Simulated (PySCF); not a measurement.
# Mg2: the SCF solver's settings, part 2 of 2

PySCF 2.14.0; each run moves one setting of the base script, with the edits that it forces. The steps go on from the part before.

## (6) Damping 0.2

Variant 4 changes damping: none → 0.2.

File input.py:

```python
from pyscf import gto, scf, cc

mol = gto.M(
    atom='Mg 0 0 0; Mg 0 0 3.116',
    basis='ano-rcc-vdzp',
    charge=0,
    spin=0,
    verbose=4,
)
mf = scf.RHF(mol)
mf = mf.sfx2c1e()
mf.damp = 0.2
mf.diis_start_cycle = 8
mf.kernel()
mycc = cc.CCSD(mf)
mycc.kernel()
e = mycc.eeccsd(nroots=3)[0]
print('roots (eV) =', (e*27.211386).round(3))
mf.dip_moment()
print('orbital energies (hartree):', mf.mo_energy[..., max(0, mol.nelec[1]-3):mol.nelec[0]+3].round(4))
```

The run is started by

```console
OMP_NUM_THREADS=1 python input.py
```

Log:

```text
[... 23 set-up lines left out, the same as in an earlier log ...]
damping factor = 0.2
[... 2 set-up lines left out, the same as in an earlier log ...]
diis_start_cycle = 8
[... 13 set-up lines left out, the same as in an earlier log ...]
init E= -399.924912266854
  HOMO = -0.166709217161772  LUMO = 0.0406895186936815  gap/eV = 5.64361
cycle= 1 E= -399.823373079055  delta_E= 0.102  |g|= 0.0368  |ddm|= 0.941
  HOMO = -0.201799613482103  LUMO = 0.0363377099888086  gap/eV = 6.48005
cycle= 2 E= -399.824153030414  delta_E= -0.00078  |g|= 0.0102  |ddm|= 0.0678
  HOMO = -0.207062828494361  LUMO = 0.0373220750266615  gap/eV = 6.65005
cycle= 3 E= -399.824283686547  delta_E= -0.000131  |g|= 0.00562  |ddm|= 0.0256
  HOMO = -0.207503790420333  LUMO = 0.0379490701703646  gap/eV = 6.67911
cycle= 4 E= -399.824316988848  delta_E= -3.33e-05  |g|= 0.00292  |ddm|= 0.0154
  HOMO = -0.207330473532503  LUMO = 0.038190570630362  gap/eV = 6.68097
cycle= 5 E= -399.824326442471  delta_E= -9.45e-06  |g|= 0.00153  |ddm|= 0.00932
  HOMO = -0.207174009380069  LUMO = 0.0382689000951017  gap/eV = 6.67884
cycle= 6 E= -399.824329241704  delta_E= -2.8e-06  |g|= 0.000816  |ddm|= 0.00549
  HOMO = -0.207082405395552  LUMO = 0.0382907087662746  gap/eV = 6.67694
cycle= 7 E= -399.824330085237  delta_E= -8.44e-07  |g|= 0.000441  |ddm|= 0.00317
  HOMO = -0.207020656977294  LUMO = 0.0382961863106128  gap/eV = 6.67541
cycle= 8 E= -399.824330382302  delta_E= -2.97e-07  |g|= 0.00019  |ddm|= 0.00225
  HOMO = -0.206994964462245  LUMO = 0.0382944468506657  gap/eV = 6.67466
cycle= 9 E= -399.824330439858  delta_E= -5.76e-08  |g|= 8.28e-05  |ddm|= 0.00102
  HOMO = -0.206975792046904  LUMO = 0.0382917632259786  gap/eV = 6.67407
cycle= 10 E= -399.824330453745  delta_E= -1.39e-08  |g|= 1.65e-06  |ddm|= 0.000813
  HOMO = -0.206975789587634  LUMO = 0.0382914038008875  gap/eV = 6.67406
cycle= 11 E= -399.824330453748  delta_E= -2.44e-12  |g|= 2.81e-08  |ddm|= 1.39e-05
  HOMO = -0.206975779698274  LUMO = 0.0382914181839117  gap/eV = 6.67406
Extra cycle  E= -399.824330453748  delta_E= -5.12e-13  |g|= 4.98e-09  |ddm|= 5.8e-08
converged SCF energy = -399.824330453748

******** <class 'pyscf.cc.ccsd.CCSD'> ********
CC2 = 0
CCSD nocc = 12, nmo = 36
max_cycle = 50
direct = 0
conv_tol = 1e-07
conv_tol_normt = 1e-05
diis_space = 6
diis_start_cycle = 0
diis_start_energy_diff = 1e+09
Init t2, MP2 energy = -400.223015797666  E_corr(MP2) -0.398685343917515
Init E_corr(CCSD) = -0.398685343917516
cycle = 1  E_corr(CCSD) = -0.415049584956001  dE = -0.016364241  norm(t1,t2) = 0.081982
cycle = 2  E_corr(CCSD) = -0.421306145578847  dE = -0.00625656062  norm(t1,t2) = 0.0381079
cycle = 3  E_corr(CCSD) = -0.425414993296358  dE = -0.00410884772  norm(t1,t2) = 0.0184396
cycle = 4  E_corr(CCSD) = -0.42535360259178  dE = 6.13907046e-05  norm(t1,t2) = 0.00234083
cycle = 5  E_corr(CCSD) = -0.425317106547644  dE = 3.64960441e-05  norm(t1,t2) = 0.000824921
cycle = 6  E_corr(CCSD) = -0.425340412631673  dE = -2.3306084e-05  norm(t1,t2) = 0.000373671
cycle = 7  E_corr(CCSD) = -0.425328344439732  dE = 1.20681919e-05  norm(t1,t2) = 9.49021e-05
cycle = 8  E_corr(CCSD) = -0.425330113405307  dE = -1.76896557e-06  norm(t1,t2) = 3.07405e-05
cycle = 9  E_corr(CCSD) = -0.425330444471372  dE = -3.31066065e-07  norm(t1,t2) = 7.86069e-06
cycle = 10  E_corr(CCSD) = -0.425330429154272  dE = 1.53171e-08  norm(t1,t2) = 3.82873e-06
CCSD converged
E(CCSD) = -400.2496608829027  E_corr = -0.4253304291542722

******** <class 'pyscf.cc.eom_rccsd.EOMEESpinFlip'> ********
max_space = 20
max_cycle = 50
conv_tol = 1e-07
partition = None
EOM-CCSD root 0 E = 0.06641411144664158  qpwt = 0.971451  conv = True
EOM-CCSD root 1 E = 0.06669395111181367  qpwt = 0.968206  conv = True
roots (eV) = [1.807 1.807 1.815 1.815]
Dipole moment(X, Y, Z, Debye): -0.00000,  0.00000,  0.00000
orbital energies (hartree): [-2.2779 -0.3104 -0.207   0.0383  0.0383  0.043 ]
```

Run time: 4.3 s. Hardware: 1 thread of Arm Neoverse V1, shared host.

Result: E(SCF) = -399.824330 Eh (no change), 11 cycles, E(CCSD) − E(SCF) = -0.42533 Eh, μ = 0.00 D, excitation roots 1.807, 1.807, 1.815, 1.815 eV.

The script also starts DIIS later, which adds to the count of cycles.

## (7) Smearing width 0.01 hartree

Variant 5 changes smearing width: none → 0.01 hartree; step after the SCF: eomee → none.

File input.py:

```python
from pyscf import gto, scf

mol = gto.M(
    atom='Mg 0 0 0; Mg 0 0 3.116',
    basis='ano-rcc-vdzp',
    charge=0,
    spin=0,
    verbose=4,
)
mf = scf.RHF(mol)
mf = mf.sfx2c1e()
mf = scf.addons.smearing_(mf, sigma=0.01, method='fermi')
mf.kernel()
mf.dip_moment()
print('orbital energies (hartree):', mf.mo_energy[..., max(0, mol.nelec[1]-3):mol.nelec[0]+3].round(4))
```

The run is started by

```console
OMP_NUM_THREADS=1 python input.py
```

Log:

```text
[... 20 set-up lines left out, the same as in an earlier log ...]
******** <class 'pyscf.scf.smearing.SmearingsfX2C1eRHF'> ********
method = SmearingsfX2C1eRHF
[... 18 set-up lines left out, the same as in an earlier log ...]
init E= -399.924912266854
    sigma = 0.01  Optimized mu = -0.0670480835219  entropy = 0.00215049979659
    Total E(T) = -399.823349920494  Free energy = -399.823371425492  E0 = -399.823360672993
cycle= 1 E= -399.823349920494  delta_E= 0.102  |g|= 0.0253  |ddm|= 0.941
    sigma = 0.01  Optimized mu = -0.0922368832219  entropy = 0.000388147402167
    Total E(T) = -399.824231161963  Free energy = -399.824235043437  E0 = -399.8242331027
cycle= 2 E= -399.824231161963  delta_E= -0.000881  |g|= 0.01  |ddm|= 0.0861
    sigma = 0.01  Optimized mu = -0.0901262328375  entropy = 0.000390716457723
    Total E(T) = -399.824299291028  Free energy = -399.824303198193  E0 = -399.824301244611
cycle= 3 E= -399.824299291028  delta_E= -6.81e-05  |g|= 0.00276  |ddm|= 0.0226
    sigma = 0.01  Optimized mu = -0.0891201932587  entropy = 0.000402350394886
    Total E(T) = -399.824325620145  Free energy = -399.824329643649  E0 = -399.824327631897
cycle= 4 E= -399.824325620145  delta_E= -2.63e-05  |g|= 0.000421  |ddm|= 0.024
    sigma = 0.01  Optimized mu = -0.0891375116837  entropy = 0.000406478110828
    Total E(T) = -399.82432663382  Free energy = -399.824330698601  E0 = -399.82432866621
cycle= 5 E= -399.82432663382  delta_E= -1.01e-06  |g|= 0.000128  |ddm|= 0.00574
    sigma = 0.01  Optimized mu = -0.0891629249747  entropy = 0.000407635665174
    Total E(T) = -399.824326682539  Free energy = -399.824330758895  E0 = -399.824328720717
cycle= 6 E= -399.824326682539  delta_E= -4.87e-08  |g|= 2.7e-05  |ddm|= 0.00173
    sigma = 0.01  Optimized mu = -0.0891706608439  entropy = 0.000407797142662
    Total E(T) = -399.824326681897  Free energy = -399.824330759868  E0 = -399.824328720883
cycle= 7 E= -399.824326681897  delta_E= 6.42e-10  |g|= 1.65e-06  |ddm|= 0.00025
    sigma = 0.01  Optimized mu = -0.0891708164087  entropy = 0.000407803683876
    Total E(T) = -399.824326681835  Free energy = -399.824330759872  E0 = -399.824328720854
Extra cycle  E= -399.824326681835  delta_E= 6.15e-11  |g|= 3.68e-07  |ddm|= 1.23e-05
converged SCF energy = -399.824326681835
Dipole moment(X, Y, Z, Debye): -0.00000,  0.00000,  0.00000
orbital energies (hartree): [-2.2779 -0.3104 -0.207   0.0383  0.0383  0.043 ]
```

It took 1.8 s on 1 thread of Arm Neoverse V1, shared host.

Outcome: E(SCF) = -399.824327 Eh (+0.0001 eV from the base), 7 cycles, μ = 0.00 D.

The energy is that at the smeared occupations, without the entropy term.

## (8) Side by side

What follows sums up all 2 parts.

```csv
run,E(SCF) (hartree),from base (eV),cycles,gap (eV),after the SCF
base,-399.824330,0,7,6.67,"CCSD correlation -11.574 eV, first root 1.81 eV"
DIIS space off,-399.824330,0.0000,10,6.67,"CCSD correlation -11.574 eV, first root 1.81 eV"
initial guess atom,-399.824330,0.0000,8,6.67,"CCSD correlation -11.574 eV, first root 1.81 eV"
point-group symmetry on,-399.824330,0.0000,7,6.67,"CCSD correlation -11.574 eV, first root 1.81 eV"
damping 0.2,-399.824330,0.0000,11,6.67,"CCSD correlation -11.574 eV, first root 1.81 eV"
smearing width 0.01 hartree,-399.824327,+0.0001,7,n/a,n/a
```

Wall time on 1 thread of Arm Neoverse V1, shared host, start-up included: base 4.6 s; DIIS space off 4.5 s; initial guess atom 4.5 s; point-group symmetry on 4.5 s; damping 0.2 4.3 s; smearing width 0.01 hartree 1.8 s.

Distance from each run's final energy (log10 hartree) by cycle:

```csv
run,cycle 1,cycle 2,cycle 3,cycle 5,cycle 8,cycle 12
base,-3.0,-4.0,-4.6,-7.2,done,done
DIIS space off,-3.0,-4.0,-4.8,-6.2,-8.4,done
initial guess atom,-3.0,-4.1,-4.7,-7.2,< -11,done
point-group symmetry on,-3.0,-4.0,-4.6,-7.2,done,done
damping 0.2,-3.0,-3.8,-4.3,-5.4,-7.1,done
smearing width 0.01 hartree,-3.0,-4.0,-4.6,-7.3,done,done
```

What this shows: The SCF energy stays the same, to the digits that matter, with DIIS space off or initial guess atom or point-group symmetry on or damping 0.2. The base needs 7 cycles and the run with damping 0.2 needs 11.
